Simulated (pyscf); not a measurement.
Structures and frequencies: ωB97X-D3(BJ)/def2-SVP in PySCF.

### Question
Estimate the classical barrier height and the reaction energy of H₃C–CH₃ + ZnH• → H₃C–CH₃ + Zn [singlet] + H• at ωB97M-D3(BJ)/def2-TZVP. The step runs on the doublet surface, passes through a concerted hydrogen exchange with ethane (not plain Zn–H scission), which breaks two C–H bonds and the H–Zn bond and forms two C–H bonds; take the separated reactants as zero.

### Answer
ΔE‡ = 251.2 kJ/mol, ΔE = +99.0 kJ/mol. Zero-point energy shifts the barrier by -9.9 kJ/mol. It is a concerted hydrogen exchange that sets Zn and H• free, with an imaginary mode of 2034i cm⁻¹. The same reactants have a lower exit, to H₃C–ZnH + CH₃• (barrier +216.7 kJ/mol at ωB97M-D3(BJ)/def2-TZVP, against +251.2 kJ/mol here). Neither is the easiest way to Zn + H•: plain scission of the Zn–H bond, with ethane a mere spectator, gives the same products for about the reaction energy, far below this saddle. Elements up to Kr have no core potential and no relativistic terms here.
